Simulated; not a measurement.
**HAlP, quartet along the scale of all distances**

Starting geometry (PBE0/def2-TZVP stationary point for this spin, not checked as a minimum):

```json
{"atom": "Al", "x (Å)": "0.0000", "y (Å)": "-0.1077", "z (Å)": "1.2377"}
{"atom": "P", "x (Å)": "0.0000", "y (Å)": "0.0510", "z (Å)": "-1.1432"}
{"atom": "H", "x (Å)": "0.0000", "y (Å)": "1.3154", "z (Å)": "1.9991"}
```

From there all distances are scaled together; atoms are numbered as listed. Energies are in kJ/mol, counted from the starting geometry at the same level.

Basis 6-31G. Correlated methods freeze the noble-gas cores. R marks a restricted (for open shells ROHF) determinant, U an unrestricted one.

Unrestricted rows (U) aren't spin-pure: their determinants' ⟨S²⟩ exceeds S(S+1) by up to 0.96, so they mix in states of higher spin. For open shells CISD is restricted-active-space CI with the open shells as a complete middle space. A value is left out where its run failed or describes another state than the reference as far as symmetry and spin tell, or, spin-broken singlets apart, can't be checked.

Full CI is exact within this basis and frozen core; it isn't the basis-set limit. The frozen core follows each run's orbitals, which can shift R against U totals by a few meV.

```json
{"scale of all distances": "0.865", "full CI": "154.8", "unpaired electrons (full CI)": "3.02", "error UHF": "-11.6", "error RMP2": "-7.3", "error CISD": "-2.4", "error RCCSDT": "-0.1", "error RCCSDT(Q)": "0.0", "error UCCSDT(Q)": "0.0"}
{"scale of all distances": "1.000", "full CI": "0.0", "unpaired electrons (full CI)": "3.03", "error UHF": "0.0", "error RMP2": "0.0", "error CISD": "0.0", "error RCCSDT": "0.0", "error RCCSDT(Q)": "0.0", "error UCCSDT(Q)": "0.0"}
{"scale of all distances": "1.125", "full CI": "0.8", "unpaired electrons (full CI)": "3.06", "error UHF": "12.1", "error RMP2": "12.0", "error CISD": "4.3", "error RCCSDT": "0.1", "error RCCSDT(Q)": "0.0", "error UCCSDT(Q)": "0.0"}
{"scale of all distances": "1.300", "full CI": "53.9", "unpaired electrons (full CI)": "3.11", "error UHF": "15.8", "error RMP2": "26.1", "error CISD": "7.1", "error RCCSDT": "0.2", "error RCCSDT(Q)": "0.1", "error UCCSDT(Q)": "0.1"}
{"scale of all distances": "1.484", "full CI": "103.7", "unpaired electrons (full CI)": "3.15", "error UHF": "23.0", "error RMP2": "24.3", "error CISD": "4.7", "error RCCSDT": "0.1", "error RCCSDT(Q)": "0.0", "error UCCSDT(Q)": "0.1"}
{"scale of all distances": "1.775", "full CI": "170.1", "unpaired electrons (full CI)": "3.33", "error UHF": "5.9", "error RMP2": "39.0", "error CISD": "9.4", "error RCCSDT": "0.0", "error RCCSDT(Q)": "0.0", "error UCCSDT(Q)": "0.1"}
{"scale of all distances": "1.967", "full CI": "204.5", "unpaired electrons (full CI)": "3.57", "error UHF": "-13.7", "error RMP2": "53.7", "error CISD": "15.3", "error RCCSDT": "0.0", "error RCCSDT(Q)": "0.0", "error UCCSDT(Q)": "0.0*"}
{"scale of all distances": "2.360", "full CI": "246.1", "unpaired electrons (full CI)": "4.30", "error UHF": "-43.3", "error RMP2": "–", "error CISD": "–", "error RCCSDT": "–", "error RCCSDT(Q)": "–", "error UCCSDT(Q)": "0.0*"}
```

An asterisk marks runs whose energy the program itself flagged as in doubt.

Unpaired electrons are Σ n²(2−n)² over natural occupations. Errors are those of relative energies. In total energy the starting point itself misses full CI by: UHF 178.4, RMP2 56.0, CISD 11.2, RCCSDT 0.1, RCCSDT(Q) 0.0, UCCSDT(Q) 0.0 kJ/mol.

Spread of the error over the points with a reference, to 2.360 (largest less smallest): RCCSDT(Q) 0.1 (7 of 8 points), UCCSDT(Q) 0.1, RCCSDT 0.3 (7 of 8 points), CISD 17.7 (7 of 8 points), RMP2 60.9 (7 of 8 points), UHF 66.3 kJ/mol.

Run times: 174 timed runs behind this (inputs of 3 atoms) needed 0.93 s to 5.4 min of wall time each (median 4.6 s), on one thread of Intel Xeon Platinum 8259CL. Of these: PBE0/6-31G (8 runs), 1.2 to 8 s each; CCSD(T)/6-31G (16 runs), 1.3 to 18 s each; PBE/6-31G (8 runs), 2 to 10 s each; CCSDT(Q)/6-31G (15 runs), 4 to 21 s each; CCSDTQ/6-31G (8 runs), 47 s to 5.4 min each. Launch command: `dft run in.yaml --threads 1 --pin off --events-out ev --progress --plain --max-ram 2393MiB`. This isn't a like-for-like benchmark. The hosts were shared, so the times are rough. The program was a development build.
